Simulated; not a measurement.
Species: pyridine, C5H5N, net charge 0, singlet state. 
Geometry from a B3LYP-D3(BJ)/def2-TZVP optimisation:
```xyz
11

N     -0.0083    -0.0086     1.4115
C      0.0081     0.0084    -1.3785
C     -0.0095     1.1349     0.7265
C      0.0010    -1.1436     0.7127
C      0.0094    -1.1892    -0.6767
C     -0.0015     1.1973    -0.6623
H      0.0145     0.0150    -2.4610
H     -0.0171     2.0459     1.3156
H      0.0018    -2.0618     1.2907
H      0.0168    -2.1411    -1.1908
H     -0.0029     2.1554    -1.1648
```
Charge 0, spin multiplicity 1.

Property: vertical triplet-singlet gap (E(triplet) - E(singlet); each state is the SCF solution reached for its spin; the UHF <S^2> is 2.33 for the triplet (pure: 2.00); for the singlet the Hartree-Fock reference is unstable and T1 is 0.012), in eV. Correlated levels leave the core frozen unless marked. Open shells are spin-unrestricted. No spin-orbit coupling. Non-relativistic. 

```
level                 program  vertical triplet-singlet gap (eV)
--------------------  -------  ---------------------------------
HF/aug-cc-pVDZ        unnamed                               3.61
HF/aug-cc-pVTZ        unnamed                               3.37
SVWN5/def2-TZVPD      unnamed                               4.10
PBE/def2-TZVPD        unnamed                               4.07
r2SCAN/def2-TZVPD     unnamed                               4.03
B3LYP/def2-TZVPD      unnamed                               4.24
PBE0/def2-TZVPD       unnamed                               4.16
BHLYP/def2-TZVPD      unnamed                               4.28
CAM-B3LYP/def2-TZVPD  unnamed                               4.27
wB97M-V/def2-TZVPD    unnamed                               4.43
wB97X-V/def2-TZVPD    unnamed                               4.37
B2PLYP/def2-TZVPD     unnamed                               4.66
MP2/aug-cc-pVDZ       unnamed                               5.43
RI-MP2/aug-cc-pVTZ    unnamed                               5.55
SCS-MP2/aug-cc-pVDZ   unnamed                               5.35
CCSD/aug-cc-pVDZ      unnamed                               4.45
CCSD(T)/aug-cc-pVDZ   unnamed                               4.53
```
